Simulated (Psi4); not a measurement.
# B3LYP/6-31G(d) (spherical functions) run of [BCl2]+ (SMILES Cl[B+]Cl), part 2 of 2

Psi4 1.11. Earlier steps stand in the parts before.

## Step 3: The triplet: the energy at UB3LYP/6-31G(d) (spherical functions)

The input, job.json:

```json
{
  "schema_name": "qcschema_input",
  "schema_version": 1,
  "molecule": {
    "schema_name": "qcschema_molecule",
    "schema_version": 2,
    "symbols": ["Cl", "B", "Cl"],
    "geometry": [-2.39602155, 1.48472002, -1.14385122, 1.89e-05, 3.779e-05, 0.0, 2.39600265, -1.48475782, 1.14383233],
    "molecular_charge": 1,
    "molecular_multiplicity": 3,
    "fix_symmetry": "c1"
  },
  "driver": "energy",
  "model": {
    "method": "b3lyp",
    "basis": "6-31G*"
  },
  "keywords": {
    "reference": "uks",
    "puream": true,
    "e_convergence": 1e-09,
    "d_convergence": 1e-08,
    "scf_type": "pk",
    "dft_radial_points": 99,
    "dft_spherical_points": 590,
    "maxiter": 100,
    "scf_properties": ["WIBERG_LOWDIN_INDICES", "DIPOLE", "QUADRUPOLE"]
  }
}
```

Launch:

```
psi4 --qcschema job.json -n 1 --memory 1600MB
```

stdout:

```text
Psi4 1.11 release

   => Loading Basis Set <=

    Name: 6-31G*
    Role: ORBITAL
    Keyword: BASIS

         ---------------------------------------------------------
                                   SCF
                              UKS Reference
                        1 Threads,   1525 MiB Core
         ---------------------------------------------------------

  ==> Geometry <==

    Molecular point group: c1
    Full point group: C1

    Geometry (in Bohr), charge = 1, multiplicity = 3:

       Center              X                  Y                   Z               Mass
    ------------   -----------------  -----------------  -----------------  -----------------
         CL           0.000054536339     0.000009433184    -3.041988850669    34.968852682000
         B            0.000054536339     0.000009433184    -0.000001543725    11.009305360000
         CL          -0.000071706110    -0.000012403050     3.041989336682    34.968852682000

  Running in c1 symmetry.

  Rotational constants: A = 1542305595.37534  B =      0.09302  C =      0.09302 [cm^-1]
  Rotational constants: A = 46237158542472.51562  B =   2788.61301  C =   2788.61301 [MHz]
  Nuclear repulsion =  103.386300939243597

  Charge       = 1
  Multiplicity = 3
  Electrons    = 38
  Nalpha       = 20
  Nbeta        = 18

  ==> Algorithm <==

  SCF Algorithm Type is PK.
  DIIS enabled.
  MOM disabled.
  Fractional occupation disabled.
  Guess Type is SAD.
  Energy threshold   = 1.00e-09
  Density threshold  = 1.00e-08
  Integral threshold = 1.00e-12

  ==> Primary Basis <==

  Basis Set: 6-31G*
    Blend: 6-31G*
    Number of shells: 22
    Number of basis functions: 50
    Number of Cartesian functions: 53
    Spherical Harmonics?: true
    Max angular momentum: 2

  ==> DFT Potential <==

   => LibXC <=

    Version 7.1.2

   => Composite Functional: B3LYP <=

    B3LYP Hyb-GGA Exchange-Correlation Functional

    Deriv               =              1
    GGA                 =           TRUE
    Meta                =          FALSE

    Exchange Hybrid     =           TRUE
    MP2 Hybrid          =          FALSE

   => Exchange Functionals <=

    0.0800   Slater exchange
    0.7200         Becke 88

   => Exact (HF) Exchange <=

    0.2000               HF

   => Correlation Functionals <=

    0.1900   Vosko, Wilk & Nusair (VWN5_RPA)
    0.8100   Lee, Yang & Parr

   => LibXC Density Thresholds  <==

    XC_HYB_GGA_XC_B3LYP:  1.00E-15

   => Molecular Quadrature <=

    Radial Scheme          =       TREUTLER
    Pruning Scheme         =           NONE
    Nuclear Scheme         =       TREUTLER

    Blocking Scheme        =         OCTREE
    BS radius alpha        =              1
    Pruning alpha          =              1
    Radial Points          =             99
    Spherical Points       =            590
    Total Points           =         158362
    Total Blocks           =           1253
    Max Points             =            256
    Max Functions          =             49
    Weights Tolerance      =       1.00E-15

  ==> Integral Setup <==

  Using in-core PK algorithm.
   Calculation information:
      Number of atoms:                   3
      Number of AO shells:              22
      Number of primitives:             69
      Number of atomic orbitals:        53
      Number of basis functions:        50

      Integral cutoff                 1.00e-12
      Number of threads:                 1

  Performing in-core PK
  Using 1626900 doubles for integral storage.
  We computed 29449 shell quartets total.
  Whereas there are 32131 unique shell quartets.

  ==> DiskJK: Disk-Based J/K Matrices <==

    J tasked:                  Yes
    K tasked:                  Yes
    wK tasked:                  No
    Memory [MiB]:              948
    Schwarz Cutoff:          1E-12

  Cached 100.0% of DFT collocation blocks in 0.192 [GiB].

  Minimum eigenvalue in the overlap matrix is 2.4711090748E-03.
  Reciprocal condition number of the overlap matrix is 6.7343728322E-04.
    Using symmetric orthogonalization.

  ==> Pre-Iterations <==

  SCF Guess: Superposition of Atomic Densities via on-the-fly atomic UHF (no occupation information).

   -------------------------
    Irrep   Nso     Nmo
   -------------------------
     A         50      50
   -------------------------
    Total      50      50
   -------------------------

  ==> Iterations <==

                        Total Energy        Delta E     RMS |[F,P]|

   @UKS iter SAD:  -945.38278879894540   -9.45383e+02   0.00000e+00
   @UKS iter   1:  -944.71128421270316    6.71505e-01   3.55500e-03 ADIIS/DIIS
   @UKS iter   2:  -944.70375099147952    7.53322e-03   4.31372e-03 ADIIS/DIIS
   @UKS iter   3:  -944.73238029282720   -2.86293e-02   2.47218e-04 ADIIS/DIIS
   @UKS iter   4:  -944.73288731687876   -5.07024e-04   1.08904e-04 ADIIS/DIIS
   @UKS iter   5:  -944.73314531227493   -2.57995e-04   8.19579e-05 DIIS
   @UKS iter   6:  -944.73339548015304   -2.50168e-04   5.01952e-05 DIIS
   @UKS iter   7:  -944.73348547781632   -8.99977e-05   4.99532e-05 DIIS
   @UKS iter   8:  -944.73349369578102   -8.21796e-06   2.78471e-05 DIIS
   @UKS iter   9:  -944.73349689405802   -3.19828e-06   2.49297e-06 DIIS
   @UKS iter  10:  -944.73349704143209   -1.47374e-07   3.09090e-07 DIIS
   @UKS iter  11:  -944.73349704290115   -1.46906e-09   9.57942e-08 DIIS
   @UKS iter  12:  -944.73349704298653   -8.53788e-11   2.62675e-08 DIIS
   @UKS iter  13:  -944.73349704298948   -2.95586e-12   6.15606e-09 DIIS
  Energy and wave function converged.

  ==> Post-Iterations <==

   Electrons on quadrature grid:
      Nalpha   =   19.9999999495 ; deviation = -5.048e-08
      Nbeta    =   17.9999999517 ; deviation = -4.827e-08
      Ntotal   =   37.9999999012 ; deviation = -9.875e-08

   @Spin Contamination Metric:   4.629086827E-03
   @S^2 Expected:                2.000000000E+00
   @S^2 Observed:                2.004629087E+00
   @S   Expected:                1.000000000E+00
   @S   Observed:                1.000000000E+00

    Orbital Energies [Eh]
    ---------------------

    Alpha Occupied:

       1A   -101.875603     2A   -101.875598     3A     -9.803998
       4A     -9.803977     5A     -7.567532     6A     -7.567524
       7A     -7.561803     8A     -7.561785     9A     -7.556010
      10A     -7.556001    11A     -7.078920    12A     -1.185730
      13A     -1.173274    14A     -0.791718    15A     -0.745263
      16A     -0.705492    17A     -0.674940    18A     -0.663880
      19A     -0.633464    20A     -0.386491

    Alpha Virtual:

      21A     -0.291329    22A     -0.233785    23A     -0.050115
      24A      0.039061    25A      0.089721    26A      0.135274
      27A      0.149066    28A      0.155445    29A      0.201188
      30A      0.211150    31A      0.264406    32A      0.287254
      33A      0.348847    34A      0.360781    35A      0.385279
      36A      0.494591    37A      0.503189    38A      0.504384
      39A      0.524415    40A      0.524861    41A      0.621882
      42A      0.649749    43A      0.673302    44A      0.848378
      45A      0.981113    46A      0.990599    47A      1.114775
      48A      1.358675    49A      1.379093    50A      2.028327

    Beta Occupied:

       1A   -101.871159     2A   -101.871154     3A     -9.799796
       4A     -9.799781     5A     -7.559825     6A     -7.559805
       7A     -7.553554     8A     -7.553546     9A     -7.552926
      10A     -7.552918    11A     -7.068626    12A     -1.155780
      13A     -1.144284    14A     -0.765011    15A     -0.729911
      16A     -0.664275    17A     -0.624069    18A     -0.623393

    Beta Virtual:

      19A     -0.548993    20A     -0.275883    21A     -0.246480
      22A     -0.199405    23A     -0.036979    24A      0.049211
      25A      0.096130    26A      0.153399    27A      0.165239
      28A      0.165698    29A      0.214021    30A      0.223045
      31A      0.294152    32A      0.309122    33A      0.359061
      34A      0.390325    35A      0.408103    36A      0.517285
      37A      0.542557    38A      0.543953    39A      0.563618
      40A      0.565016    41A      0.632128    42A      0.678900
      43A      0.691921    44A      0.869112    45A      1.043793
      46A      1.044313    47A      1.130181    48A      1.386481
      49A      1.409686    50A      2.049346

    Final Occupation by Irrep:
              A
    DOCC [    18 ]
    SOCC [     2 ]
    NA   [    20 ]
    NB   [    18 ]

  @UKS Final Energy:  -944.73349704298948

   => Energetics <=

    Nuclear Repulsion Energy =            103.3863009392435970
    One-Electron Energy =               -1497.4742269118503373
    Two-Electron Energy =                 497.9285850477986060
    DFT Exchange-Correlation Energy =     -48.5741561181814347
    Empirical Dispersion Energy =           0.0000000000000000
    VV10 Nonlocal Energy =                  0.0000000000000000
    Total Energy =                       -944.7334970429894838

  UHF NO Occupations:
  HONO-2 :   18  A 1.9990454
  HONO-1 :   19  A 1.0000000
  HONO-0 :   20  A 1.0000000
  LUNO+0 :   21  A 0.0009546
  LUNO+1 :   22  A 0.0006527
  LUNO+2 :   23  A 0.0003827
  LUNO+3 :   24  A 0.0002824

Computation Completed

Properties will be evaluated at   0.000000,   0.000000,   0.000000 [a0]

Properties computed using the SCF density matrix

 Multipole Moments:

 ------------------------------------------------------------------------------------
     Multipole            Electronic (a.u.)      Nuclear  (a.u.)        Total (a.u.)
 ------------------------------------------------------------------------------------

 L = 1.  Multiply by 2.5417464519 to convert [e a0] to [Debye]
 Dipole X            :         -0.0000230           -0.0000192           -0.0000422
 Dipole Y            :          0.0000067           -0.0000033            0.0000033
 Dipole Z            :          0.0000024            0.0000005            0.0000029
 Magnitude           :                                                    0.0000424

 L = 2.  Multiply by 1.3450342976 to convert [e a0^2] to [Debye ang]
 Quadrupole XX       :        -19.8107330            0.0000002          -19.8107329
 Quadrupole XY       :          0.0049781            0.0000000            0.0049781
 Quadrupole XZ       :          0.0063309           -0.0065285           -0.0001976
 Quadrupole YY       :        -19.6290216            0.0000000          -19.6290216
 Quadrupole YZ       :          0.0010958           -0.0011292           -0.0000334
 Quadrupole ZZ       :       -324.9141531          314.6257200          -10.2884331
 Traceless XX        :        101.6405695         -104.8752399           -3.2346703
 Traceless YY        :        101.8222810         -104.8752400           -3.0529590
 Traceless ZZ        :       -203.4628505          209.7504799            6.2876294

 ------------------------------------------------------------------------------------

  Wiberg Bond Indices using Orthogonal Lowdin Orbitals:

  Total Bond Index:
  Irrep: 1 Size: 3 x 3

                 1                   2                   3

    1     0.00000000000000     1.75864590598049     0.40099032146973
    2     1.75864590598049     0.00000000000000     1.75864110381111
    3     0.40099032146973     1.75864110381111     0.00000000000000

  Alpha Contribution:
  Irrep: 1 Size: 3 x 3

                 1                   2                   3

    1     0.00000000000000     0.84097802075738     0.05170617973222
    2     0.84097802075738     0.00000000000000     0.84097590093533
    3     0.05170617973222     0.84097590093533     0.00000000000000

  Beta Contribution:
  Irrep: 1 Size: 3 x 3

                 1                   2                   3

    1     0.00000000000000     0.91766788522311     0.34928414173752
    2     0.91766788522311     0.00000000000000     0.91766520287578
    3     0.34928414173752     0.91766520287578     0.00000000000000

  Atomic Valences:

 #  #
 Irrep: 1
      1:    2.159636227450218
      2:    3.517287009791592
      3:    2.159631425280839

	total time  =          9 seconds =       0.15 minutes

    Psi4 run time: 0:00:08.57
```

The result, in JSON:

```text
{
 "driver": "energy",
 "model": {
  "method": "b3lyp",
  "basis": "6-31G*"
 },
 "success": true,
 "return_result": -944.7334970429895,
 "properties": {
  "calcinfo_nbasis": 50,
  "calcinfo_nmo": 50,
  "calcinfo_nalpha": 20,
  "calcinfo_nbeta": 18,
  "calcinfo_natom": 3,
  "nuclear_repulsion_energy": 103.3863009392436,
  "return_energy": -944.7334970429895,
  "scf_one_electron_energy": -1497.4742269118503,
  "scf_two_electron_energy": 497.9285850477986,
  "scf_xc_energy": -48.574156118181435,
  "scf_dipole_moment": [-4.216833033973055e-05, 3.3413199953403466e-06, 2.9089767084325647e-06],
  "scf_total_energy": -944.7334970429895,
  "scf_iterations": 13
 }
}
```

Run time: 10 s. Hardware: 1 thread of Intel Xeon Platinum 8259CL at 2.50GHz (Skylake/Cascade Lake), shared host; peak memory 0.41 GiB.

## Step 4: Results

This closing draws on all 2 parts.

Level: B3LYP/6-31G* (spherical functions).

```
                                        quantity          value
                           singlet: total energy  -944.96458 Eh
                            singlet: HOMO energy      -16.78 eV
                            singlet: LUMO energy       -8.51 eV
                          singlet: HOMO–LUMO gap        8.28 eV
               singlet: largest force on an atom     0.439 eV/Å
                           triplet: total energy  -944.73350 Eh
     triplet: HOMO energy (highest over α and β)      -10.52 eV
                                   triplet: ⟨S²⟩          2.005
vertical energy of the triplet above the singlet       6.288 eV
```

**Reading.** At this shape the triplet lies 6.29 eV (145 kcal/mol) above the singlet. The largest force (singlet) is 0.44 eV/Å: the shape isn't a stationary point for this species at this level. Mulliken charges (singlet) run from +0.30 on Cl1 to +0.40 on B2.
